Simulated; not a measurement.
in.yaml

```yaml
crystal:
  periodic: [false, false, false]
  atoms:
    - {symbol: Si, position_ang: [0.000000, 0.019503, -0.589258]}
    - {symbol: As, position_ang: [0.000000, -0.030497, -0.639258]}
    - {symbol: H, position_ang: [0.000000, 1.487685, -0.860592]}
basis:
  gaussian: {orbitals: cc-pVDZ}
magnetization: {spin_polarized: true, initial_magnetization: 0}
correlation: {method: ccsd_t, electrons: all, diis_vectors: 12}
output: {forces: true}
```

```sh
$ dft run in.yaml --threads 1 --pin off --events-out ev --progress --plain --max-ram 2393MiB
```

How does this run end?

Converged. The input was made wrong on purpose (atoms on top of each other), so the run isn't a sound calculation of what was asked.
```
552 factors; integrals over basis functions are off by at most 8.9e-4 eV
mean field evaluation 1: about -11197.3831 eV, gradient 5.1e2 eV
mean field evaluation 2: about -11197.4971 eV, gradient 5.1e2 eV
mean field evaluation 4: about -11434.9504 eV, gradient 1.3e1 eV
mean field evaluation 8: about -11435.5811 eV, gradient 1.9e-1 eV
mean field evaluation 16: about -11197.3902 eV, gradient 5.1e2 eV
mean field evaluation 32: about -11435.5637 eV, gradient 2.0e-1 eV
mean field evaluation 64: about -11434.4567 eV, gradient 1.9e0 eV
mean field evaluation 96: about -11430.2285 eV, gradient 1.3e0 eV
a density is far from that of the atoms, so the factors are made again for it
727 factors; integrals over basis functions are off by at most 4.3e-6 eV
mean field evaluation 128: about -11435.5778 eV, gradient 2.3e-6 eV
mean field evaluation 160: about -11435.5688 eV, gradient 2.0e-1 eV
mean field evaluation 192: about -11434.4617 eV, gradient 1.9e0 eV
mean field evaluation 224: about -11430.2332 eV, gradient 1.3e0 eV
mean field -11435.57780903 eV, -420.2497331688 hartree, gradient 2.2e-6 eV, S^2 0.000000; 8 other end points of the search recorded, 0 dependent functions left out
determinant -11435.57780903 eV, -420.2497331688 hartree, with singles and doubles -11441.04516389 eV, -420.4506547538 hartree
determinant -11434.60432005 eV, -420.2139581087 hartree, with singles and doubles -11439.63621724 eV, -420.3988769195 hartree
reference -11435.57780903 eV, -420.2497331688 hartree; 24, 24 occupied and 26, 26 virtual orbitals, 727 factors
second order -5.11253317 eV of doubles, -0.00000000 eV of singles
cycle   1  -5.46706847 eV  change    2.9e-4 eV  update   1.6e-4
cycle   2  -5.46708166 eV  change   -1.3e-5 eV  update   8.9e-5
cycle   3  -5.46705418 eV  change    2.7e-5 eV  update   2.7e-5
cycle   4  -5.46705405 eV  change    1.3e-7 eV  update   1.3e-5
cycle   5  -5.46706521 eV  change   -1.1e-5 eV  update   3.0e-6
cycle   6  -5.46706531 eV  change   -1.0e-7 eV  update   9.6e-7
cycle   7  -5.46706513 eV  change    1.9e-7 eV  update   4.3e-7
cycle   8  -5.46706479 eV  change    3.4e-7 eV  update   1.3e-7
cycle   9  -5.46706476 eV  change    3.6e-8 eV  update   5.0e-8
perturbative correction -0.07497243 eV, -0.0027551859 hartree
the calculation of the forces begins
Total energy: -11441.11984621 eV, -420.4533992788 hartree
Atom 0 at     0.000000     0.019503    -0.589258 Å, force    -0.000000 818433.411400 818650.575795 eV/Å
Atom 1 at     0.000000    -0.030497    -0.639258 Å, force    -0.000000 -818429.037554 -818644.061336 eV/Å
Atom 2 at     0.000000     1.487685    -0.860592 Å, force    -0.000000    -4.373847    -6.514458 eV/Å
Dipole moment:     0.000000     0.390420     0.639702 e Å
```

Time and hardware: the CCSD(T)/cc-pVDZ run behind this (3 atoms in its input) took 70 s on one thread of Intel Xeon Platinum 8259CL. The host was shared, so the time is rough. The program was a development build.
